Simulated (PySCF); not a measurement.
# RPA@PBE/cc-pVDZ run of BH2 (SMILES [BH2])

Aim: the vertical doublet–quartet gap of BH2 at RPA@PBE/cc-pVDZ, from 2 runs. Input form: a Python script.

The calculation is run with PySCF 2.14.0.

**1. Starting point**

BH2: 3 atoms, total charge 0, spin state doublet. SMILES: `[BH2]`. The shape comes from GFN2-xTB, which is rough for such elements, and wasn't checked as a minimum.

Bond lengths: B1–H2 1.159 Å, B1–H3 1.159 Å. Angles: H2–B1–H3 128.4°.

**2. A single-point energy at RPA@PBE/cc-pVDZ**

Contents of input.py:

```python
from pyscf import gto, dft
from pyscf.gw.urpa import URPA

molecule = gto.M(
    atom=[
    ('B', (0.262840, -0.166230, 0.128640)),
    ('H', (0.280020, 0.985320, 0.260980)),
    ('H', (-0.542860, -0.819090, -0.389630)),
],
    spin=1,
    basis='cc-pvdz',
    verbose=3,
    max_memory=1860,
)

calc0 = dft.UKS(molecule, xc='pbe')
calc0.conv_tol = 1e-10
calc0.grids.level = 5
calc0.kernel()
if not calc0.converged:
    calc0 = calc0.newton().run(calc0.mo_coeff, calc0.mo_occ)

rpa = URPA(calc0, frozen=1)
rpa.kernel()
e_exx = calc0.to_hf().energy_tot(calc0.make_rdm1())
etot = e_exx + rpa.e_corr
print('E(%s) = %.9f' % ('PBE', etot))
```

Launch:

```bash
$ OMP_NUM_THREADS=1 python input.py
```

Log:

```text
converged SCF energy = -25.8705802641439  <S^2> = 0.7514623  2S+1 = 2.0014618
E(URPA) = -25.9030732146443  E_corr = -0.154877071868055  E_hf = -25.7481961427762
E(PBE) = -25.902722312
```

Run time: 3.6 s. Hardware: 1 thread of Arm Neoverse N1, shared host; peak memory 0.19 GiB.

**3. The quartet**

Contents of run.py:

```python
from pyscf import gto, dft
from pyscf.gw.urpa import URPA

mol = gto.M(
    atom='''
B      0.496696    -0.314129     0.243094
H      0.529161     1.861985     0.493181
H     -1.025857    -1.547856    -0.736294
''',
    max_memory=1860,
    charge=0,
    unit='bohr',
    verbose=3,
    basis='cc-pvdz',
    spin=3,
)

mf = dft.UKS(mol)
mf.xc = 'pbe'
mf.conv_tol = 1e-10
mf.grids.level = 5
mf.kernel()
if not mf.converged:
    mf = mf.newton().run(mf.mo_coeff, mf.mo_occ)

rpa = URPA(mf, frozen=1)
rpa.kernel()
e_exx = mf.to_hf().energy_tot(mf.make_rdm1())
etot = e_exx + rpa.e_corr
print('E(%s) = %.9f' % ('PBE', etot))
```

Launch:

```bash
$ OMP_NUM_THREADS=1 python run.py
```

Log:

```text
WARN: HOMO -0.139083687396273 >= LUMO -0.385740623202668

WARN: HOMO -0.142884661509276 >= LUMO -0.333060326474611

WARN: HOMO -0.159282247894474 >= LUMO -0.3368210929516

WARN: HOMO -0.154475515080422 >= LUMO -0.33047806209119

WARN: HOMO -0.155175270173569 >= LUMO -0.331424758406686

WARN: HOMO -0.155170338773277 >= LUMO -0.331370850362403

WARN: HOMO -0.155167971717757 >= LUMO -0.331357668481375

WARN: HOMO -0.155168121173942 >= LUMO -0.331352159246311

WARN: HOMO -0.155168011227536 >= LUMO -0.331351582372467

WARN: HOMO -0.155167980020182 >= LUMO -0.331351529106664

converged SCF energy = -25.6832523978022  <S^2> = 3.750928  2S+1 = 4.000464
E(URPA) = -25.7061390812733  E_corr = -0.155671308991931  E_hf = -25.5504677722813
E(PBE) = -25.705830413
```

It took 3.6 s on 1 thread of Arm Neoverse N1, shared host; peak memory 0.19 GiB.

**4. Outcome**

At RPA@PBE/cc-pVDZ, 1 core orbital frozen:

| quantity | value |
| --- | --- |
| doublet: total energy | -25.90272 Eh |
| doublet: dipole moment (PBE Kohn–Sham density) | 0.51 D |
| doublet: HOMO energy (PBE Kohn–Sham orbitals) (highest over α and β) | -4.83 eV |
| doublet: LUMO energy (PBE Kohn–Sham orbitals) (lowest over α and β) | -3.36 eV |
| doublet: RPA correlation energy (valence) | -154.9 mEh |
| doublet: ⟨S²⟩ | 0.751 |
| quartet: total energy | -25.70583 Eh |
| quartet: dipole moment (PBE Kohn–Sham density) | 1.35 D |
| quartet: HOMO energy (PBE Kohn–Sham orbitals) (highest over α and β) | -4.22 eV |
| quartet: RPA correlation energy (valence) | -155.7 mEh |
| quartet: ⟨S²⟩ | 3.751 |
| vertical energy of the quartet above the doublet | 5.358 eV |

At this shape the quartet lies 5.36 eV (124 kcal/mol) above the doublet.
